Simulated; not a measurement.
# Abstraction of Cl: C3H5Cl + SiH2(CH3) → C3H5 + SiH2(CH3)Cl

Gas-phase species: C3H5Cl (2-chloropropene) `C=C(C)Cl`, singlet; SiH2(CH3), doublet; C3H5 `C=[C]C`, doublet; SiH2(CH3)Cl, singlet. A radical takes Cl: the energy is the difference in strength between the C–Cl bond broken and the Si–Cl bond made.

Shapes, held fixed at every level: PBE0-D4/def2-TZVP. Programs: an electronic-structure code. The zero-point and thermal change to 298 K, harmonic and unscaled (PBE0-D4/def2-TZVP), is -2.9 kJ/mol.

Task: Estimate ΔH(298 K) of this reaction.

Result: B2PLYP/def2-TZVPP gives ΔH(298 K) = -78.6 kJ/mol; the levels span -114.8 to -51.1. The median of the levels is -80.7. No measured value is set beside it here. Spin contamination: C3H5 (⟨S²⟩ up to 0.91). Open shells run unrestricted. Core time is wall time times threads, on shared x86 and Arm servers, and rough.

```
               level                    kind  ΔH(298 K) (kJ/mol) core time (sum over the molecules)
         HF/def2-SVP            Hartree–Fock              -114.8                                  –
    SPW92/def2-TZVPP                     LDA               -51.1                               11 s
   PBE-D4/def2-TZVPP                     GGA               -63.6                               22 s
r2SCAN-D4/def2-TZVPP                meta-GGA               -81.7                               42 s
 BHLYP-D4/def2-TZVPP           global hybrid               -90.5                               24 s
  wB97M-V/def2-TZVPP  range-separated hybrid               -81.4                               85 s
  wB97X-V/def2-TZVPP  range-separated hybrid               -80.0                               63 s
   B2PLYP/def2-TZVPP           double hybrid               -78.6                               37 s
```

Cost: 36 timed runs behind this (inputs of 7 to 9 atoms) needed 0.65 to 74 s of wall time each (median 3.4 s), on 2 to 4 threads of Arm Neoverse V2 (where recorded). Among them: PBE-D4/def2-TZVPP single point (4 runs), 1.3 to 3.4 s each; r2SCAN-D4/def2-TZVPP single point (4 runs), 2.6 to 7 s each; wB97X-V/def2-TZVPP single point (4 runs), 3.7 to 9.5 s each; PBE0-D4/def2-TZVP vibrational analysis (4 runs), 53 to 74 s each. Each time covers all that its run computed. Some hosts were shared, and the program was a development build.
